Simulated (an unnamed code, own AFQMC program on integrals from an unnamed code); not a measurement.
**Atomization energy of C$_{2}$H$_{7}$AlO$_{2}$, singlet, worked out**

```xyz
12

C    -1.5927   -0.5948    0.5776
C    -0.5524   -0.5224   -0.5413
Al    1.0619    0.4980   -0.1345
O     2.4632    0.5407   -1.1085
O     1.0976    1.4362    1.2858
H    -1.9260    0.4068    0.8901
H    -2.4896   -1.1601    0.2741
H    -1.1892   -1.0840    1.4782
H    -0.2507   -1.5382   -0.8571
H    -0.9993   -0.0759   -1.4500
H     2.6050    0.0686   -1.9292
H     1.8491    1.9701    1.5487
```

Basis def2-SVP. Noble-gas cores (and the filled d shells of Ga–Kr and In–Xe) are frozen. The unnamed code and our own AFQMC program on the same integrals; the CISD trial comes from CCSD amplitudes, and released means the phaseless constraint is let go. ± is one standard error of the sampling.

Total energies in eV. CBS is CCSD(T) at the limit of def2-TZVPP/QZVPP (extrapolated itself); the highest rung of each member is named.

Cautions: C₂H₇AlO₂ (singlet): the released value is read at 0.90 1/Eh with a noise of 15 meV, more than in the cases checked (meV from the phaseless value at times in 1/Eh: 5 ± 12 at 0.21, -1 ± 12 at 0.42, 27 ± 12 at 0.63, 11 ± 15 at 0.90).

| member | count | CCSD(T)/def2-SVP | highest rung in def2-SVP | which | CCSD(T)/CBS |
| --- | --- | --- | --- | --- | --- |
| C (triplet) | +2 | -1026.2885 | -1026.2976 | FCI | -1028.3149 |
| Al (doublet) | +1 | -6580.6238 | -6580.6306 | FCI | -6583.4221 |
| O (triplet) | +2 | -2036.4313 | -2036.4367 | FCI | -2040.9924 |
| H (doublet) | +7 | -13.5861 | -13.5861 | FCI | -13.6059 |
| C₂H₇AlO₂, singlet | -1 | -12846.7689 | -12846.8472 ± 0.0149 | released AFQMC | -12865.6550 |

Work out the best estimate of the atomization energy: the CCSD(T)/CBS difference plus the step from CCSD(T) to the highest rung.

Sums with the counts: CCSD(T)/CBS 48.3770 eV, highest rung 45.6453 eV, CCSD(T)/def2-SVP 45.6028 eV. The step is 45.6453 − 45.6028 = 0.0425 eV, so the best estimate is 48.3770 + (0.0425) = 48.4195 eV = 4671.8 kJ/mol, with sampling noise 0.015 eV. The basis set is worth 2.774 eV of it. Zero-point, core-correlation and spin–orbit terms aren't in it. Past Ne the Hartree–Fock part of each CBS total tends to overshoot, since the cores don't follow the formula; that largely cancels in the difference.

Best estimates are given only where the step beyond CCSD(T) is under 0.3 eV and no member's determinant is very poor (T1 over 0.05, or 0.07 for open shells, ⟨S²⟩ too high by 0.3, two states mixed), so the hardest cases are missing from such tables.

Each member of a difference takes its own highest rung, so a best estimate needn't equal the limit plus the step of one row. Released energies are given only where the last usable release times agree within the noise; a slower fall can still hide under it.

Run times on AMD EPYC 7R13 (Zen 3), for example: PBE/def2-SVP in the unnamed code, 3.6 s on one thread; CCSD(T)/def2-SVP in the unnamed code, 4.2 s on one NVIDIA H100 GPU, with one thread. The hosts and some GPUs were shared with other jobs. The unnamed code was a development build.
